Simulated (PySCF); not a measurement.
# C2HF3 (Trifluoroethylene): the cost of one run

Computed with PySCF 2.14.0, with density-fitted response routines of our own, on a single molecule in the gas phase. Atoms count from 0, in the outputs and in this text.

**1. Starting geometry**

6 atoms, charge 0, multiplicity 1; geometry from: GFN2-xTB. The atoms were then displaced at random by about 0.01 Å, so the start is not that level's minimum.

Bonds of the start (Å): F0–C1 1.33, C1–C2 1.34, C2–F3 1.30, C2–F4 1.32, C1–H5 1.07.

**2. Geometry optimisation at PBE0-D3(BJ)/def2-SVP**

The job: settings as JSON, then the geometry in Å.

```
{"job": {"xc": "PBE0", "basis": "def2-SVP", "d3": "d3bj", "grid": 1, "shake": 0.01, "kind": "geom"}, "charge": 0, "multiplicity": 1}
F      1.515220     0.937500     0.157890
C      0.681310    -0.097130     0.051010
C     -0.645500     0.031760    -0.065470
F     -1.280190     1.161310    -0.087050
F     -1.431090    -1.021170    -0.167960
H      1.184410    -1.042280     0.066900
```

Launch:

```bash
$ OMP_NUM_THREADS=1 python probes_run.py task.json out
```

This one command runs all jobs of the session in turn.

Q: Estimate the wall time and peak memory of this first job on 1 thread of Arm Neoverse V2, shared host.

About 10 s, with a peak of 0.32 GiB.
